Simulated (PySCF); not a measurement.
**Field gradients at the hydrogen positions**

2-butanethiol, C₄H₁₀S.
Structure used (GFN2-xTB), in Å, numbered top down from 1:
```
atom  x, y, z in Å
C1    -1.6933   -0.6323    0.3332
C2    -0.8132    0.5542   -0.0449
C3     0.5207    0.1283   -0.6502
C4     1.4325   -0.5962    0.3254
S5     1.3841    1.6002   -1.3376
H6    -2.6668   -0.2795    0.6648
H7    -1.8392   -1.2881   -0.5224
H8    -1.2493   -1.2091    1.1403
H9    -1.3419    1.1749   -0.7721
H10   -0.6256    1.1672    0.8409
H11    0.3467   -0.4927   -1.5330
H12    1.0086   -1.5607    0.5947
H13    2.4088   -0.7648   -0.1237
H14    1.5650   -0.0072    1.2317
H15    1.5585    2.2137   -0.1689
```

Level: PBE0/pcSseg-1 (PySCF, non-relativistic); Q(2H) = 0.00286 b; rigid geometry, the same for H and D, with no vibrational averaging.

**Question.** Rank these positions by the coupling χzz of a deuteron there, largest first.
A. H12 (methyl hydrogen)
B. H11 (methine hydrogen)
C. H15 (S–H hydrogen)

**Answer.** A (212 kHz), B (200 kHz), C (167 kHz).

**Question.** Give the electric field gradient Vzz (the principal value of largest size), its asymmetry and the 2H coupling at each hydrogen.

**Answer.** 
```csv
atom,bonded to,bond length (Å),Vzz (au),η,χzz (kHz)
H6,C1,1.087,0.3166,0.01,213
H7,C1,1.088,0.3147,0.02,211
H8,C1,1.087,0.3161,0.02,212
H9,C2,1.093,0.2996,0.02,201
H10,C2,1.094,0.3012,0.03,202
H11,C3,1.093,0.2974,0.03,200
H12,C4,1.087,0.3154,0.02,212
H13,C4,1.088,0.3121,0.02,210
H14,C4,1.089,0.3121,0.03,210
H15,S5,1.331,0.2487,0.17,167
```

**Question.** Average by the element that carries the hydrogen.

**Answer.** on C: 208 kHz over 9 positions, mean bond length 1.089 Å; on S: 167 kHz over 1 position, mean bond length 1.331 Å.

**Question.** Give the 2H NMR doublet splittings at H9 for a magnetic field along the z, y and x axes of the gradient: 3χ/2, 3χ(1 + η)/4, 3χ(1 − η)/4.

**Answer.** With |χ| = 201.4 kHz and η = 0.022: 302, 154 and 148 kHz, to first order and without motion.

The structure is a single GFN2-xTB conformer in the gas phase; no vibrational or solvent corrections. GFN2-xTB bond lengths can be off by several hundredths of an ångström, more for odd bonds, and the gradients follow them. These gradients aren't converged with respect to the basis.

The PBE0/pcSseg-1 NMR shielding run behind this (15 atoms in its input) took 13 s of wall time on one thread of Arm Neoverse V1, with a peak memory of 0.7 GiB. The host was shared, so the time is rough.
